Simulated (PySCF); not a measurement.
**Run times of cluster calculations**

Single jobs in PySCF with density fitting, those on clusters of several parts including the runs of the parts alone, on shared hosts, each launched as `OMP_NUM_THREADS=1 python cluster_run.py task.json out`; times are rough.

| system (of a reaction: its main species) | parts or species | job | basis functions | threads × CPU | wall time | peak memory (GiB) |
| --- | --- | --- | --- | --- | --- | --- |
| TiBH5O4 | 4 | reaction energy, PBE0-D3(BJ)/def2-TZVP | 230 | 1 × AMD EPYC 9R45 96-Core | 15 s | 0.72 |
| boron trifluoride and bromide | 2 | spin-spin couplings, B3LYP/pcJ-1, pcSseg-1 on Br | 149 | 1 × AMD EPYC 9R45 96-Core | 7.3 s | 0.9 |
| carbon dioxide and formaldehyde | 2 | vibrations by differences of gradients, PBE0-D3(BJ)/def2-SVPD | 125 | 1 × AMD EPYC 9R45 96-Core | 110 s | 0.71 |
| water and 4 × hydrogen fluoride | 5 | interaction energy with counterpoise and decomposition, wB97M-D3(BJ)/def2-SVPD | 163 | 1 × AMD EPYC 9R45 96-Core | 24 s | 0.76 |
| silanol and 4 × hydrogen fluoride | 5 | core levels, SCAN, 3 core holes | 159 | 1 × AMD EPYC 9R45 96-Core | 12 s | 0.57 |

```json
{"system (of a reaction: its main species)": "C2H9GaGeO4", "parts or species": "1", "job": "core levels, SCAN, 5 core holes", "basis functions": "214", "threads × CPU": "1 × AMD EPYC 9R45 96-Core"}
{"system (of a reaction: its main species)": "carbon dioxide and formaldehyde", "parts or species": "2", "job": "CCSD(T) and MP2 interaction energies, CCSD(T) in aug-cc-pVDZ, MP2 up to aug-cc-pVQZ", "basis functions": "492", "threads × CPU": "1 × AMD EPYC 9R45 96-Core"}
{"system (of a reaction: its main species)": "fluoroform and water", "parts or species": "2", "job": "vibrations by differences of gradients, PBE0-D3(BJ)/def2-SVPD", "basis functions": "136", "threads × CPU": "1 × AMD EPYC 9R45 96-Core"}
```

Estimate wall time and peak memory of the jobs in the second table.

C2H9GaGeO4, core levels: 43 s, 0.91 GiB; carbon dioxide and formaldehyde, CCSD(T) and MP2 interaction energies: 2.5 min, 2.4 GiB; fluoroform and water, vibrations by differences of gradients: 2.8 min, 0.75 GiB.
